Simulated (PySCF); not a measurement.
Magnetic shielding above rings: a mixed set.

NICS is the negative of the GIAO shielding at a point without a nucleus: at the ring centre (0) and 1 Å above and below it (1); zz is the component along the ring normal. Level: GIAO PBE0/pcSseg-1 (PySCF, non-relativistic, gas phase) on the GFN2-xTB geometries, one conformer each. Atom numbers follow the mapped SMILES.

Question: Order these rings by mean NICS(1)zz, lowest (most negative) first (ppm).
A. ring C2–C3–C4–C5–C6–C7 in `[O-:1][c:2]1[cH:3][cH:4][cH:5][cH:6][cH:7]1` (charge -1)
B. ring C7–C8–C9 in `[CH3:1][O:2][C:3](=[O:4])[P:5]([CH3:6])[CH:7]1[CH2:8][CH2:9]1`
C. ring C3–C4–P6–C8–C9 in `[CH3:1][O:2][C:3]1=[C:4]([CH3:5])[P@H:6](=[O:7])[CH2:8][CH2:9]1`
D. ring C2–C3–S4–Si5–C6 in `[O:1]=[C:2]1[CH2:3][S:4][SiH2:5][C:6]1=[O:7]`
E. ring P2–C4–C5–C6–C8–C9 in `[CH3:1][P:2]1(=[O:3])[CH2:4][CH2:5][C:6](=[O:7])[CH2:8][CH2:9]1`
F. ring C3–C4–C5–C6–C7–N8 in `[H]/[N:1]=[CH:2]\[c:3]1[cH:4][cH:5][cH:6][cH:7][n:8]1`
G. ring C2–C3–C4–C6–S11 in `[CH3:1][c:2]1[cH:3][c:4]([F:5])[c:6]([S:7](=[O:8])(=[O:9])[Cl:10])[s:11]1`

Answer: F (-27.6), B (-22.6), G (-20.4), A (-17.6), C (-1.9), D (2.1), E (4.5).

```
                  SMILES                                                     ring  NICS(0)  NICS(1)  NICS(1)zz  HOMA  rms pucker (Å)  ring atoms with four or more neighbours
        [H]/N=C\c1ccccn1        6-membered ring with N; formal bonds all aromatic     -7.0    -11.1      -27.6  0.99            0.00                                        0
        COC(=O)P(C)C1CC1           3-membered carbocycle; formal bonds all single    -43.6     -8.5      -22.6     –            0.00                                        3
Cc1cc(F)c(S(=O)(=O)Cl)s1        5-membered ring with S; formal bonds all aromatic    -13.9    -10.1      -20.4  0.83            0.00                                        0
            [O-]c1ccccc1         6-membered carbocycle; formal bonds all aromatic     -5.1     -7.4      -17.6  0.81            0.00                                        0
   COC1=C(C)[P@H](=O)CC1  5-membered ring with P; formal bonds 1 double, 4 single     -5.4     -4.4       -1.9     –            0.12                                        3
        O=C1CS[SiH2]C1=O   5-membered ring with S and Si; formal bonds all single      3.0     -0.6        2.1     –            0.21                                        2
       CP1(=O)CCC(=O)CC1          6-membered ring with P; formal bonds all single      0.0     -1.2        4.5     –            0.29                                        5
```

NICS(0) gives another order. The isotropic NICS(1) gives another order. HOMA uses Krygowski's 1993 parameters; it is left out where a ring has a four-coordinate atom, a triple bond, no multiple bond or a kind of bond without parameters. NICS(1) and NICS(1)zz are means over the two faces.

Time and hardware: 7 timed runs behind this (PBE0/pcSseg-1 NMR shielding; inputs of 11 to 20 atoms) needed 18 to 55 s of wall time each (median 42 s), on one thread of various AMD EPYC, Arm Neoverse and Intel Xeon processors (where recorded). Some hosts were shared, so the times are rough.
